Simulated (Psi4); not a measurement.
# C4H8O2 (SMILES C1COCOC1): B3LYP/6-31G(d) (Cartesian functions), part 2 of 2

Psi4 1.11.

## (3) The distorted shape: the energy at B3LYP/6-31G(d) (Cartesian functions)

input.json

```json
{
  "schema_name": "qcschema_input",
  "schema_version": 1,
  "molecule": {
    "schema_name": "qcschema_molecule",
    "schema_version": 2,
    "symbols": ["C", "C", "O", "C", "O", "C", "H", "H", "H", "H", "H", "H", "H", "H"],
    "geometry": [-1.44581623, 1.29098719, -0.47750167, 0.67797137, 3.17572444, -0.07241997, 3.00380849, 2.14625834, -0.89133279, 3.50887559, -0.12466334, 0.34507722, 1.69772428, -1.97941064, -0.12461421, -0.70676324, -1.19842462, 0.74046462, -1.73549235, 1.00622436, -2.50325028, -3.2096488, 2.00033368, 0.33479711, 0.38723701, 4.91279848, -1.14344115, 0.81310569, 3.67434757, 1.94539179, 3.63219912, 0.21894556, 2.40423619, 5.30511697, -0.82703675, -0.37451159, -2.68622679, -3.46806318, 0.03992991, -0.66449007, -0.99312478, 2.81279498],
    "molecular_charge": 0,
    "molecular_multiplicity": 1,
    "fix_symmetry": "c1"
  },
  "driver": "energy",
  "model": {
    "method": "b3lyp",
    "basis": "6-31G*"
  },
  "keywords": {
    "reference": "rks",
    "puream": false,
    "e_convergence": 1e-09,
    "d_convergence": 1e-08,
    "scf_type": "pk",
    "dft_radial_points": 99,
    "dft_spherical_points": 590
  }
}
```

Started as:

```console
psi4 --qcschema input.json -n 1 --memory 2200MB
```

stdout:

```text
Psi4 1.11 release

   => Loading Basis Set <=

    Name: 6-31G*
    Role: ORBITAL
    Keyword: BASIS

         ---------------------------------------------------------
                                   SCF
                              RKS Reference
                        1 Threads,   2098 MiB Core
         ---------------------------------------------------------

  ==> Geometry <==

    Molecular point group: c1
    Full point group: C1

    Geometry (in Bohr), charge = 0, multiplicity = 1:

       Center              X                  Y                   Z               Mass
    ------------   -----------------  -----------------  -----------------  -----------------
         C           -2.598175553046     0.757581379397    -0.406190931607    12.000000000000
         C           -0.474387953046     2.642318629397    -0.001109231607    12.000000000000
         O            1.851449166954     1.612852529397    -0.820022051607    15.994914619570
         C            2.356516266954    -0.658069150603     0.416387958393    12.000000000000
         O            0.545364956954    -2.512816450603    -0.053303471607    15.994914619570
         C           -1.859122563046    -1.731830430603     0.811775358393    12.000000000000
         H           -2.887851673046     0.472818549397    -2.431939541607     1.007825032230
         H           -4.362008123046     1.466927869397     0.406107848393     1.007825032230
         H           -0.765122313046     4.379392669397    -1.072130411607     1.007825032230
         H           -0.339253633046     3.140941759397     2.016702528393     1.007825032230
         H            2.479839796954    -0.314460250603     2.475546928393     1.007825032230
         H            4.152757646954    -1.360442560603    -0.303200851607     1.007825032230
         H           -3.838586113046    -4.001468990603     0.111240648393     1.007825032230
         H           -1.816849393046    -1.526530590603     2.884105718393     1.007825032230

  Running in c1 symmetry.

  Rotational constants: A =      0.16822  B =      0.15864  C =      0.09172 [cm^-1]
  Rotational constants: A =   5042.98766  B =   4755.87526  C =   2749.71330 [MHz]
  Nuclear repulsion =  264.365985018170534

  Charge       = 0
  Multiplicity = 1
  Electrons    = 48
  Nalpha       = 24
  Nbeta        = 24

  ==> Algorithm <==

  SCF Algorithm Type is PK.
  DIIS enabled.
  MOM disabled.
  Fractional occupation disabled.
  Guess Type is SAD.
  Energy threshold   = 1.00e-09
  Density threshold  = 1.00e-08
  Integral threshold = 1.00e-12

  ==> Primary Basis <==

  Basis Set: 6-31G*
    Blend: 6-31G*
    Number of shells: 52
    Number of basis functions: 106
    Number of Cartesian functions: 106
    Spherical Harmonics?: false
    Max angular momentum: 2

  ==> DFT Potential <==

   => LibXC <=

    Version 7.1.2

   => Composite Functional: B3LYP <=

    B3LYP Hyb-GGA Exchange-Correlation Functional

    Deriv               =              1
    GGA                 =           TRUE
    Meta                =          FALSE

    Exchange Hybrid     =           TRUE
    MP2 Hybrid          =          FALSE

   => Exchange Functionals <=

    0.0800   Slater exchange
    0.7200         Becke 88

   => Exact (HF) Exchange <=

    0.2000               HF

   => Correlation Functionals <=

    0.1900   Vosko, Wilk & Nusair (VWN5_RPA)
    0.8100   Lee, Yang & Parr

   => LibXC Density Thresholds  <==

    XC_HYB_GGA_XC_B3LYP:  1.00E-15

   => Molecular Quadrature <=

    Radial Scheme          =       TREUTLER
    Pruning Scheme         =           NONE
    Nuclear Scheme         =       TREUTLER

    Blocking Scheme        =         OCTREE
    BS radius alpha        =              1
    Pruning alpha          =              1
    Radial Points          =             99
    Spherical Points       =            590
    Total Points           =         754742
    Total Blocks           =           5276
    Max Points             =            256
    Max Functions          =            105
    Weights Tolerance      =       1.00E-15

  ==> Integral Setup <==

  Using in-core PK algorithm.
   Calculation information:
      Number of atoms:                  14
      Number of AO shells:              52
      Number of primitives:            122
      Number of atomic orbitals:       106
      Number of basis functions:       106

      Integral cutoff                 1.00e-12
      Number of threads:                 1

  Performing in-core PK
  Using 32165912 doubles for integral storage.
  We computed 910016 shell quartets total.
  Whereas there are 950131 unique shell quartets.

  ==> DiskJK: Disk-Based J/K Matrices <==

    J tasked:                  Yes
    K tasked:                  Yes
    wK tasked:                  No
    Memory [MiB]:              963
    Schwarz Cutoff:          1E-12

  Cached 25.0% of DFT collocation blocks in 0.486 [GiB].

  Minimum eigenvalue in the overlap matrix is 3.9067528562E-03.
  Reciprocal condition number of the overlap matrix is 5.1871563722E-04.
    Using symmetric orthogonalization.

  ==> Pre-Iterations <==

  SCF Guess: Superposition of Atomic Densities via on-the-fly atomic UHF (no occupation information).

   -------------------------
    Irrep   Nso     Nmo
   -------------------------
     A        106     106
   -------------------------
    Total     106     106
   -------------------------

  ==> Iterations <==

                        Total Energy        Delta E     RMS |[F,P]|

   @RKS iter SAD:  -307.07018644082495   -3.07070e+02   0.00000e+00
   @RKS iter   1:  -307.28127239394553   -2.11086e-01   7.38547e-03 DIIS/ADIIS
   @RKS iter   2:  -307.03851709873283    2.42755e-01   9.85017e-03 DIIS/ADIIS
   @RKS iter   3:  -307.58920902857778   -5.50692e-01   8.81695e-04 DIIS/ADIIS
   @RKS iter   4:  -307.59230118437830   -3.09216e-03   4.21903e-04 DIIS/ADIIS
   @RKS iter   5:  -307.59309403106340   -7.92847e-04   1.17086e-04 DIIS/ADIIS
   @RKS iter   6:  -307.59315405697686   -6.00259e-05   3.41275e-05 DIIS
   @RKS iter   7:  -307.59315880158931   -4.74461e-06   7.97897e-06 DIIS
   @RKS iter   8:  -307.59315912956026   -3.27971e-07   1.61738e-06 DIIS
   @RKS iter   9:  -307.59315914125983   -1.16996e-08   6.20090e-07 DIIS
   @RKS iter  10:  -307.59315914320149   -1.94166e-09   1.51831e-07 DIIS
   @RKS iter  11:  -307.59315914331262   -1.11129e-10   6.52651e-08 DIIS
   @RKS iter  12:  -307.59315914333604   -2.34195e-11   8.60639e-09 DIIS
  Energy and wave function converged.

  ==> Post-Iterations <==

   Electrons on quadrature grid:
      Ntotal   =   47.9999985040 ; deviation = -1.496e-06

    Orbital Energies [Eh]
    ---------------------

    Doubly Occupied:

       1A    -19.160841     2A    -19.157260     3A    -10.281561
       4A    -10.276178     5A    -10.241781     6A    -10.194078
       7A     -1.087317     8A     -1.016965     9A     -0.799572
      10A     -0.683036    11A     -0.670999    12A     -0.585075
      13A     -0.512259    14A     -0.502284    15A     -0.483401
      16A     -0.458462    17A     -0.442476    18A     -0.409336
      19A     -0.379450    20A     -0.355044    21A     -0.333086
      22A     -0.302877    23A     -0.273132    24A     -0.263006

    Virtual:

      25A     -0.003520    26A      0.100642    27A      0.121372
      28A      0.128163    29A      0.132141    30A      0.145787
      31A      0.158722    32A      0.164895    33A      0.178617
      34A      0.194089    35A      0.239837    36A      0.256596
      37A      0.265218    38A      0.272943    39A      0.518001
      40A      0.521264    41A      0.525955    42A      0.539129
      43A      0.546092    44A      0.582785    45A      0.588773
      46A      0.620503    47A      0.661585    48A      0.704501
      49A      0.711362    50A      0.775147    51A      0.787072
      52A      0.827401    53A      0.838027    54A      0.864639
      55A      0.879831    56A      0.884421    57A      0.908271
      58A      0.931288    59A      0.942205    60A      1.011547
      61A      1.029059    62A      1.081482    63A      1.137325
      64A      1.174194    65A      1.272465    66A      1.306250
      67A      1.352093    68A      1.408418    69A      1.420873
      70A      1.479731    71A      1.514792    72A      1.595911
      73A      1.664574    74A      1.706566    75A      1.756498
      76A      1.819170    77A      1.831404    78A      1.916437
      79A      1.970642    80A      1.983533    81A      1.995824
      82A      2.025631    83A      2.072444    84A      2.100909
      85A      2.154420    86A      2.180166    87A      2.200957
      88A      2.245805    89A      2.347421    90A      2.393560
      91A      2.460248    92A      2.463145    93A      2.540136
      94A      2.546866    95A      2.698038    96A      2.711767
      97A      2.727267    98A      2.830561    99A      2.921608
     100A      2.953659   101A      3.906143   102A      4.024618
     103A      4.157530   104A      4.352576   105A      4.359912
     106A      4.538038

    Final Occupation by Irrep:
              A
    DOCC [    24 ]
    NA   [    24 ]
    NB   [    24 ]

  @RKS Final Energy:  -307.59315914333604

   => Energetics <=

    Nuclear Repulsion Energy =            264.3659850181705337
    One-Electron Energy =                -941.8760021972086633
    Two-Electron Energy =                 403.7441423996365870
    DFT Exchange-Correlation Energy =     -33.8272843639344245
    Empirical Dispersion Energy =           0.0000000000000000
    VV10 Nonlocal Energy =                  0.0000000000000000
    Total Energy =                       -307.5931591433360381

Computation Completed

Properties will be evaluated at   0.000000,   0.000000,   0.000000 [a0]

Properties computed using the SCF density matrix

 Multipole Moments:

 ------------------------------------------------------------------------------------
     Multipole            Electronic (a.u.)      Nuclear  (a.u.)        Total (a.u.)
 ------------------------------------------------------------------------------------

 L = 1.  Multiply by 2.5417464519 to convert [e a0] to [Debye]
 Dipole X            :          3.3215409           -3.6535796           -0.3320388
 Dipole Y            :         -0.5987965            1.1174697            0.5186732
 Dipole Z            :         -1.5502270            2.0250076            0.4747806
 Magnitude           :                                                    0.7776170

 ------------------------------------------------------------------------------------

	total time  =         36 seconds =       0.60 minutes

    Psi4 run time: 0:00:35.94
```

The result, in JSON:

```text
{
 "driver": "energy",
 "model": {
  "method": "b3lyp",
  "basis": "6-31G*"
 },
 "success": true,
 "return_result": -307.59315914333604,
 "properties": {
  "calcinfo_nbasis": 106,
  "calcinfo_nmo": 106,
  "calcinfo_nalpha": 24,
  "calcinfo_nbeta": 24,
  "calcinfo_natom": 14,
  "nuclear_repulsion_energy": 264.36598501817053,
  "return_energy": -307.59315914333604,
  "scf_one_electron_energy": -941.8760021972087,
  "scf_two_electron_energy": 403.7441423996366,
  "scf_xc_energy": -33.827284363934425,
  "scf_dipole_moment": [-0.33203876448589575, 0.5186731719240736, 0.47478064647355533],
  "scf_total_energy": -307.59315914333604,
  "scf_iterations": 12
 }
}
```

Run time: 37 s. Hardware: 1 thread of AMD EPYC 7B13 (Zen 3), shared host; peak memory 1 GiB.

## (4) Results

What follows sums up all 2 parts.

Level: B3LYP/6-31G* (Cartesian functions).

| quantity | value |
| --- | --- |
| first shape: total energy | -307.66552 Eh |
| first shape: dipole moment | 1.94 D |
| first shape: HOMO energy | -7.08 eV |
| first shape: LUMO energy | 2.52 eV |
| first shape: HOMO–LUMO gap | 9.61 eV |
| first shape: largest force on an atom | 0.525 eV/Å |
| distorted shape: total energy | -307.59316 Eh |
| distorted shape: dipole moment | 1.98 D |
| distorted shape: HOMO energy | -7.16 eV |
| distorted shape: LUMO energy | -0.10 eV |
| distorted shape: HOMO–LUMO gap | 7.06 eV |
| energy change with the C6–H13 bond stretched from 1.091 to 1.636 Å | 1.969 eV |

In words: With the C6–H13 bond stretched from 1.091 to 1.636 Å the energy rises by 1.97 eV (190 kJ/mol). The first shape isn't relaxed at this level, so the change isn't measured from a minimum. The largest force (first shape) is 0.52 eV/Å: the shape isn't a stationary point for this species at this level.
